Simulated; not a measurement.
What a trial cell of CuSi relaxes into

All numbers below come from DFT PBE, scalar-relativistic, plane waves, PAW. Cutoff 420 eV, Γ-centred k mesh, Gaussian smearing, no spin polarisation in the final step.

The start puts CuSi on the CrB structure type (Cmcm, No. 63), with Cu in place of Cr, Si in place of B, at a guessed volume.

```yaml
crystal:
  lattice:
    - [1.73069, -4.56646, 0.00000]
    - [1.73069, 4.56646, 0.00000]
    - [0.00000, 0.00000, 3.43800]
  atoms:
    - { symbol: Si, position: [0.55000, 0.45000, 0.75000] }
    - { symbol: Si, position: [0.45000, 0.55000, 0.25000] }
    - { symbol: Cu, position: [0.85400, 0.14600, 0.75000] }
    - { symbol: Cu, position: [0.14600, 0.85400, 0.25000] }
```

Cell and atoms relax at zero pressure; the relaxation can't lower the symmetry of the start. After a coarse first stage the cell is made exact in the group found at 0.06 Å.

Energies over the elements count from the elements' standard structures at the same level, with no empirical corrections.

(1) Which crystal results?

(2) What are its volume, energy, density and gap?

## Answers

(1) It keeps Cmcm (No. 63). The result has the CrB structure. Conventional cell: a = 3.781 Å, b = 7.999 Å, c = 3.741 Å. Si has 1 Cu at 2.34 Å, 2 Si at 2.48 Å, 2 Cu at 2.52 Å and 4 Cu at 2.66 Å; around Cu lie 1 Si at 2.34 Å, 2 Si at 2.52 Å, 2 Cu at 2.53 Å and 4 Si at 2.66 Å.

```cif
data_structure
_symmetry_space_group_name_H-M 'Cmcm'
_symmetry_Int_Tables_number 63
_cell_length_a 3.7814
_cell_length_b 7.9985
_cell_length_c 3.7408
_cell_angle_alpha 90.000
_cell_angle_beta 90.000
_cell_angle_gamma 90.000
_cell_volume 113.14
loop_
_atom_site_label
_atom_site_type_symbol
_atom_site_symmetry_multiplicity
_atom_site_Wyckoff_symbol
_atom_site_fract_x
_atom_site_fract_y
_atom_site_fract_z
_atom_site_occupancy
Si1 Si 4 c 0.00000 0.39864 0.25000 1
Cu1 Cu 4 c 0.00000 0.10613 0.25000 1
```

(2) The volume per atom is 14.14 Å³, the density is 5.38 g/cm³ and the energy over the elements is 0.13 eV/atom. The gap on the 14×14×12 mesh is 0 eV (a metal).

The final run used a 14×14×12 mesh on its 4-atom cell and 0.10 eV smearing. For metals, differences of a few meV/atom aren't resolved. Symmetry constrained the relaxation, so the result can be a saddle point. The steps took about 2.4 core-minutes in all.